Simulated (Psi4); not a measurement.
# SCl2O2 (sulfuryl chloride): B2PLYP/cc-pVDZ (density fitting for correlation), part 2 of 2

Psi4 1.11. Earlier steps stand in the parts before.

## 3. The doublet cation at the same level

The input, calc.py:

```python
import psi4

psi4.set_memory('1600 MB')
psi4.set_num_threads(1)
psi4.core.set_output_file('run.log', False)

m = psi4.geometry("""
1 2
O      0.866100     0.300300    -1.246600
S     -0.068500     0.126800    -0.197800
O     -1.381700     0.653700    -0.241000
Cl    -0.209600    -1.845200     0.179900
Cl     0.793700     0.764400     1.505600
symmetry c1
no_reorient
no_com
""")

options = {'reference': 'uks', 'puream': True, 'e_convergence': 1e-09, 'd_convergence': 1e-08, 'scf_type': 'pk', 'dft_radial_points': 99, 'dft_spherical_points': 590, 'num_frozen_docc': 17, 'maxiter': 200}
psi4.set_options(options)

e_tot, wfn = psi4.energy('b2plyp/cc-pVDZ', return_wfn=True)
print(f'b2plyp/cc-pVDZ energy: {e_tot:.10f} Eh')
```

Started as:

```sh
$ python calc.py
```

run.log:

```text
=> Loading Basis Set <=

    Name: CC-PVDZ
    Role: ORBITAL
    Keyword: BASIS

         ---------------------------------------------------------
                                   SCF
                              UKS Reference
                        1 Threads,   1525 MiB Core
         ---------------------------------------------------------

  ==> Geometry <==

    Molecular point group: c1
    Full point group: C1

    Geometry (in Angstrom), charge = 1, multiplicity = 2:

       Center              X                  Y                   Z               Mass
    ------------   -----------------  -----------------  -----------------  -----------------
         O            0.866100000000     0.300300000000    -1.246600000000    15.994914619570
         S           -0.068500000000     0.126800000000    -0.197800000000    31.972071174400
         O           -1.381700000000     0.653700000000    -0.241000000000    15.994914619570
         CL          -0.209600000000    -1.845200000000     0.179900000000    34.968852682000
         CL           0.793700000000     0.764400000000     1.505600000000    34.968852682000

  Running in c1 symmetry.

  Rotational constants: A =      0.10906  B =      0.07772  C =      0.06187 [cm^-1]
  Rotational constants: A =   3269.52291  B =   2330.09741  C =   1854.76298 [MHz]
  Nuclear repulsion =  404.866142157148261

  Charge       = 1
  Multiplicity = 2
  Electrons    = 65
  Nalpha       = 33
  Nbeta        = 32

  ==> Algorithm <==

  SCF Algorithm Type is PK.
  DIIS enabled.
  MOM disabled.
  Fractional occupation disabled.
  Guess Type is SAD.
  Energy threshold   = 1.00e-09
  Density threshold  = 1.00e-08
  Integral threshold = 1.00e-12

  ==> Primary Basis <==

  Basis Set: CC-PVDZ
    Blend: CC-PVDZ
    Number of shells: 36
    Number of basis functions: 82
    Number of Cartesian functions: 87
    Spherical Harmonics?: true
    Max angular momentum: 2

  ==> DFT Potential <==

   => LibXC <=

    Version 7.1.2

   => Composite Functional: B2PLYP <=

    B2PLYP Double Hybrid Exchange-Correlation Functional

    Deriv               =              1
    GGA                 =           TRUE
    Meta                =          FALSE

    Exchange Hybrid     =           TRUE
    MP2 Hybrid          =           TRUE

   => Exchange Functionals <=

    0.4700     XC_GGA_X_B88

   => Exact (HF) Exchange <=

    0.5300               HF

   => Correlation Functionals <=

    0.7300     XC_GGA_C_LYP

   => MP2 Correlation <=

    0.2700       MP2

   => LibXC Density Thresholds  <==

    XC_GGA_C_LYP:  1.00E-14
    XC_GGA_X_B88:  1.00E-15

   => Molecular Quadrature <=

    Radial Scheme          =       TREUTLER
    Pruning Scheme         =           NONE
    Nuclear Scheme         =       TREUTLER

    Blocking Scheme        =         OCTREE
    BS radius alpha        =              1
    Pruning alpha          =              1
    Radial Points          =             99
    Spherical Points       =            590
    Total Points           =         267301
    Total Blocks           =           2039
    Max Points             =            256
    Max Functions          =             82
    Weights Tolerance      =       1.00E-15

  ==> Integral Setup <==

  Using in-core PK algorithm.
   Calculation information:
      Number of atoms:                   5
      Number of AO shells:              36
      Number of primitives:            194
      Number of atomic orbitals:        87
      Number of basis functions:        82

      Integral cutoff                 1.00e-12
      Number of threads:                 1

  Performing in-core PK
  Using 11583812 doubles for integral storage.
  We computed 215810 shell quartets total.
  Whereas there are 222111 unique shell quartets.

  ==> DiskJK: Disk-Based J/K Matrices <==

    J tasked:                  Yes
    K tasked:                  Yes
    wK tasked:                  No
    Memory [MiB]:              583
    Schwarz Cutoff:          1E-12

  Cached 100.0% of DFT collocation blocks in 0.548 [GiB].

  Minimum eigenvalue in the overlap matrix is 9.5610398700E-03.
  Reciprocal condition number of the overlap matrix is 2.7597383759E-03.
    Using symmetric orthogonalization.

  ==> Pre-Iterations <==

  SCF Guess: Superposition of Atomic Densities via on-the-fly atomic UHF (no occupation information).

   -------------------------
    Irrep   Nso     Nmo
   -------------------------
     A         82      82
   -------------------------
    Total      82      82
   -------------------------

  ==> Iterations <==

                        Total Energy        Delta E     RMS |[F,P]|

   @UKS iter SAD: -1468.63692033201460   -1.46864e+03   0.00000e+00
   @UKS iter   1: -1467.36226318522245    1.27466e+00   1.05202e-02 DIIS/ADIIS
   @UKS iter   2: -1466.33517340099411    1.02709e+00   2.15447e-02 DIIS/ADIIS
   @UKS iter   3: -1467.64766639598338   -1.31249e+00   2.95228e-03 DIIS/ADIIS
   @UKS iter   4: -1467.68153085912945   -3.38645e-02   7.28791e-04 DIIS/ADIIS
   @UKS iter   5: -1467.68366873056834   -2.13787e-03   1.27384e-04 DIIS/ADIIS
   @UKS iter   6: -1467.68385375640810   -1.85026e-04   5.90769e-05 DIIS
   @UKS iter   7: -1467.68392283718526   -6.90808e-05   3.18745e-05 DIIS
   @UKS iter   8: -1467.68396759540542   -4.47582e-05   2.76218e-05 DIIS
   @UKS iter   9: -1467.68399951601350   -3.19206e-05   2.67048e-05 DIIS
   @UKS iter  10: -1467.68404627423479   -4.67582e-05   2.18023e-05 DIIS
   @UKS iter  11: -1467.68409433113129   -4.80569e-05   1.32570e-05 DIIS
   @UKS iter  12: -1467.68410902573487   -1.46946e-05   5.12543e-06 DIIS
   @UKS iter  13: -1467.68411042046455   -1.39473e-06   2.99024e-06 DIIS
   @UKS iter  14: -1467.68411058268566   -1.62221e-07   1.96548e-06 DIIS
   @UKS iter  15: -1467.68411066021304   -7.75274e-08   4.90378e-07 DIIS
   @UKS iter  16: -1467.68411066564727   -5.43423e-09   2.85403e-07 DIIS
   @UKS iter  17: -1467.68411066676322   -1.11595e-09   1.66516e-07 DIIS
   @UKS iter  18: -1467.68411066744807   -6.84850e-10   1.15678e-07 DIIS
   @UKS iter  19: -1467.68411066824842   -8.00355e-10   1.07674e-07 DIIS
   @UKS iter  20: -1467.68411066895487   -7.06450e-10   1.00356e-07 DIIS
   @UKS iter  21: -1467.68411066954513   -5.90262e-10   1.07398e-07 DIIS
   @UKS iter  22: -1467.68411066674935    2.79579e-09   1.03707e-07 DIIS
   @UKS iter  23: -1467.68411065983355    6.91580e-09   8.78318e-08 DIIS
   @UKS iter  24: -1467.68411065175178    8.08177e-09   7.41213e-08 DIIS
   @UKS iter  25: -1467.68411065015835    1.59343e-09   3.87260e-08 DIIS
   @UKS iter  26: -1467.68411064951670    6.41649e-10   5.32310e-08 DIIS
   @UKS iter  27: -1467.68411064950192    1.47793e-11   4.43581e-08 DIIS
   @UKS iter  28: -1467.68411064954807   -4.61569e-11   4.01099e-08 DIIS
   @UKS iter  29: -1467.68411064958354   -3.54703e-11   2.79543e-08 DIIS
   @UKS iter  30: -1467.68411064964062   -5.70708e-11   1.46387e-08 DIIS
   @UKS iter  31: -1467.68411064965221   -1.15961e-11   8.22490e-09 DIIS
  Energy and wave function converged.

  ==> Post-Iterations <==

   Electrons on quadrature grid:
      Nalpha   =   33.0000002088 ; deviation = 2.088e-07
      Nbeta    =   32.0000001727 ; deviation = 1.727e-07
      Ntotal   =   65.0000003815 ; deviation = 3.815e-07

   @Spin Contamination Metric:   1.059361669E-02
   @S^2 Expected:                7.500000000E-01
   @S^2 Observed:                7.605936167E-01
   @S   Expected:                5.000000000E-01
   @S   Observed:                5.000000000E-01

    Orbital Energies [Eh]
    ---------------------

    Alpha Occupied:

       1A   -103.273907     2A   -103.273806     3A    -90.716456
       4A    -20.024903     5A    -20.024731     6A    -10.270406
       7A    -10.270299     8A     -8.885132     9A     -7.913149
      10A     -7.913035    11A     -7.907042    12A     -7.906947
      13A     -7.898811    14A     -7.898714    15A     -6.731906
      16A     -6.731791    17A     -6.730604    18A     -1.573074
      19A     -1.453730    20A     -1.316620    21A     -1.285891
      22A     -1.005301    23A     -0.893011    24A     -0.854215
      25A     -0.814429    26A     -0.759200    27A     -0.724645
      28A     -0.718388    29A     -0.718086    30A     -0.691930
      31A     -0.674780    32A     -0.654150    33A     -0.641545

    Alpha Virtual:

      34A     -0.304887    35A     -0.199126    36A     -0.107084
      37A     -0.076573    38A      0.168241    39A      0.216346
      40A      0.260225    41A      0.278403    42A      0.289784
      43A      0.303799    44A      0.310206    45A      0.319064
      46A      0.361222    47A      0.367093    48A      0.376418
      49A      0.383465    50A      0.481371    51A      0.487212
      52A      0.489707    53A      0.492852    54A      0.495723
      55A      0.568082    56A      0.598298    57A      0.604852
      58A      0.649947    59A      0.658533    60A      0.664089
      61A      0.703735    62A      0.755702    63A      0.864216
      64A      0.916402    65A      0.943524    66A      0.960764
      67A      1.024973    68A      1.121029    69A      1.159541
      70A      1.212248    71A      1.775136    72A      1.835397
      73A      2.456373    74A      2.456546    75A      2.469949
      76A      2.488906    77A      2.556453    78A      2.633094
      79A      2.739284    80A      2.869328    81A      3.187378
      82A      3.272179

    Beta Occupied:

       1A   -103.268802     2A   -103.268707     3A    -90.716639
       4A    -20.023708     5A    -20.023570     6A    -10.265386
       7A    -10.265289     8A     -8.885360     9A     -7.904277
      10A     -7.904186    11A     -7.896008    12A     -7.895915
      13A     -7.893861    14A     -7.893771    15A     -6.732386
      16A     -6.732157    17A     -6.730723    18A     -1.571107
      19A     -1.450932    20A     -1.288671    21A     -1.248114
      22A     -0.992672    23A     -0.881780    24A     -0.848705
      25A     -0.813172    26A     -0.713778    27A     -0.711528
      28A     -0.692713    29A     -0.667825    30A     -0.650645
      31A     -0.640373    32A     -0.638593

    Beta Virtual:

      33A     -0.499506    34A     -0.297505    35A     -0.191112
      36A     -0.101013    37A     -0.076552    38A      0.177832
      39A      0.231413    40A      0.263766    41A      0.282724
      42A      0.292058    43A      0.311095    44A      0.315075
      45A      0.333996    46A      0.371010    47A      0.386264
      48A      0.388559    49A      0.394934    50A      0.503010
      51A      0.516674    52A      0.521632    53A      0.526234
      54A      0.533480    55A      0.574170    56A      0.606636
      57A      0.617005    58A      0.654880    59A      0.666698
      60A      0.678005    61A      0.720827    62A      0.758020
      63A      0.869429    64A      0.916576    65A      0.949635
      66A      0.965016    67A      1.032086    68A      1.120831
      69A      1.166406    70A      1.216988    71A      1.776143
      72A      1.836504    73A      2.460030    74A      2.460052
      75A      2.473449    76A      2.492094    77A      2.556732
      78A      2.636529    79A      2.742343    80A      2.869365
      81A      3.188708    82A      3.272953

    Final Occupation by Irrep:
              A
    DOCC [    32 ]
    SOCC [     1 ]
    NA   [    33 ]
    NB   [    32 ]

  @UKS Final Energy: -1467.68411064965221

   => Energetics <=

    Nuclear Repulsion Energy =            404.8661421571482606
    One-Electron Energy =               -2814.0746578546168166
    Two-Electron Energy =                 988.8059713798713801
    DFT Exchange-Correlation Energy =     -47.2815663320550783
    Empirical Dispersion Energy =           0.0000000000000000
    VV10 Nonlocal Energy =                  0.0000000000000000
    Total Energy =                      -1467.6841106496522116

  UHF NO Occupations:
  HONO-2 :   31  A 1.9995174
  HONO-1 :   32  A 1.9961097
  HONO-0 :   33  A 1.0000000
  LUNO+0 :   34  A 0.0038903
  LUNO+1 :   35  A 0.0004826
  LUNO+2 :   36  A 0.0004668
  LUNO+3 :   37  A 0.0002550

Computation Completed

Properties will be evaluated at   0.000000,   0.000000,   0.000000 [a0]

Properties computed using the SCF density matrix

 Multipole Moments:

 ------------------------------------------------------------------------------------
     Multipole            Electronic (a.u.)      Nuclear  (a.u.)        Total (a.u.)
 ------------------------------------------------------------------------------------

 L = 1.  Multiply by 2.5417464519 to convert [e a0] to [Debye]
 Dipole X            :         -8.3826278            8.8985314            0.5159035
 Dipole Y            :         15.5126017          -16.4648058           -0.9522041
 Dipole Z            :        -24.1915220           25.6774096            1.4858876
 Magnitude           :                                                    1.8386710

 ------------------------------------------------------------------------------------

	total time  =         64 seconds =       1.07 minutes

   => Loading Basis Set <=

    Name: (CC-PVDZ AUX)
    Role: RIFIT
    Keyword: DF_BASIS_MP2

	 --------------------------------------------------------
	                          DF-MP2
	      2nd-Order Density-Fitted Moller-Plesset Theory
	              UMP2 Wavefunction,   1 Threads

	 --------------------------------------------------------

	 --------------------------------------------------------
	                 NBF =    82, NAUX =   340
	 --------------------------------------------------------
	   CLASS    FOCC     OCC    AOCC    AVIR     VIR    FVIR
	   ALPHA      17      33      16      49      49       0
	    BETA      17      32      15      50      50       0
	 --------------------------------------------------------

	-----------------------------------------------------------
	 ==================> DF-MP2 Energies <====================
	-----------------------------------------------------------
	 Reference Energy          =   -1467.6841106496522116 [Eh]
	 Singles Energy            =      -0.0000000000000000 [Eh]
	 Same-Spin Energy          =      -0.2978614165444512 [Eh]
	 Opposite-Spin Energy      =      -0.7272141600966587 [Eh]
	 Correlation Energy        =      -1.0250755766411099 [Eh]
	 Total Energy              =   -1468.7091862262932409 [Eh]
	-----------------------------------------------------------
	 ================> DF-SCS-MP2 Energies <==================
	-----------------------------------------------------------
	 SCS Same-Spin Scale       =       0.3333333333333333 [-]
	 SCS Opposite-Spin Scale   =       1.2000000000000000 [-]
	 SCS Same-Spin Energy      =      -0.0992871388481504 [Eh]
	 SCS Opposite-Spin Energy  =      -0.8726569921159905 [Eh]
	 SCS Correlation Energy    =      -0.9719441309641409 [Eh]
	 SCS Total Energy          =   -1468.6560547806163868 [Eh]
	-----------------------------------------------------------

    B2PLYP Energy Summary
    ---------------------
    DFT Reference Energy                  = -1467.6841106496522116
    Scaled MP2 Correlation                =    -0.2767704056930997
    @Final double-hybrid DFT total energy = -1467.9608810553452258

	total time  =          0 seconds =       0.00 minutes
```

The script printed:

```text
b2plyp/cc-pVDZ energy: -1467.9608810553 Eh
```

It took 66 s on 1 thread of Intel Xeon Platinum 8259CL at 2.50GHz (Skylake/Cascade Lake), shared host; peak memory 0.95 GiB.

## 4. Outcome

What follows sums up all 2 parts.

Level: B2PLYP/cc-pVDZ (density fitting for correlation), 17 core orbitals frozen.

| quantity | value |
| --- | --- |
| singlet SCl2O2: total energy | -1468.40629 Eh |
| singlet SCl2O2: HOMO energy (SCF part's orbitals) | -11.14 eV |
| singlet SCl2O2: LUMO energy (SCF part's orbitals) | -1.51 eV |
| singlet SCl2O2: HOMO–LUMO gap (SCF part's orbitals) | 9.63 eV |
| doublet cation: total energy | -1467.96088 Eh |
| doublet cation: HOMO energy (SCF part's orbitals) (highest over α and β) | -17.38 eV |
| doublet cation: LUMO energy (SCF part's orbitals) (lowest over α and β) | -13.59 eV |
| doublet cation: ⟨S²⟩ | 0.761 |
| vertical ionisation energy (to the doublet cation) | 12.120 eV |

**Reading.** Removing an electron at fixed nuclei costs 12.12 eV (1169 kJ/mol). The negative HOMO energy of the first species, 11.14 eV, lies 0.98 eV below that difference.
